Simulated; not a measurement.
The input, for the program:

```yaml
crystal:
  periodic: [false, false, false]
  atoms:
    - {symbol: O, position_ang: [0.000000, -0.345870, 1.455845]}
    - {symbol: O, position_ang: [0.000000, 0.564635, 0.468388]}
    - {symbol: Si, position_ang: [0.000000, -0.124623, -1.096174]}
basis:
  gaussian: {orbitals: 6-31G, point_charges: [{charge: 0.50, position_ang: [3.825, -0.359, 0.948]}]}
magnetization: {spin_polarized: false, initial_magnetization: 4}
correlation: {active_space: {window: {electrons: 6, orbitals: 8}}}
output: {forces: true}
```

```sh
$ dft run in.yaml --threads 1 --pin off --events-out ev --progress --plain --max-ram 2393MiB
```

Roughly how long does this take on 1 thread of Arm Neoverse V1, shared host, and how much host memory?

2.7 s wall and 0.09 GiB.

```
295 factors; integrals over basis functions are off by at most 1.3e-4 eV
mean field evaluation 1: about -11923.9161 eV, gradient 1.6e1 eV
mean field evaluation 2: about -11924.1718 eV, gradient 1.6e1 eV
mean field evaluation 4: about -11925.7415 eV, gradient 4.2e0 eV
mean field evaluation 8: about -11926.9489 eV, gradient 3.3e0 eV
mean field evaluation 16: about -11927.0661 eV, gradient 1.5e-1 eV
mean field evaluation 32: about -11926.9956 eV, gradient 7.4e-1 eV
mean field evaluation 64: about -11926.8017 eV, gradient 6.2e-1 eV
mean field -11927.06690519 eV, -438.3116243094 hartree, gradient 1.7e-6 eV, S^2 6.000000; 7 other end points of the search recorded, 0 dependent functions left out
reference -11927.06690519 eV, -438.3116243094 hartree; 17, 13 occupied and 14, 18 virtual orbitals, 295 factors
state -11928.36600031 eV, -438.3593651747 hartree
the calculation of the forces begins
Total energy: -11928.36600031 eV, -438.3593651747 hartree
Atom 0 at     0.000000    -0.345870     1.455845 Å, force    -0.008267    -2.708201     3.362999 eV/Å
Atom 1 at     0.000000     0.564635     0.468388 Å, force     0.133697     3.561099    -0.774769 eV/Å
Atom 2 at     0.000000    -0.124623    -1.096174 Å, force    -0.099065    -0.879083    -2.623311 eV/Å
Dipole moment:    -0.055848    -0.255604    -0.671423 e Å
```

Natural occupations: 1.9482 1.0000 1.0000 0.9998 0.9965 0.0508 0.0036 0.0012.

Forces (eV/Å):
```
O   -0.008 -2.708  3.363
O    0.134  3.561 -0.775
Si  -0.099 -0.879 -2.623
```
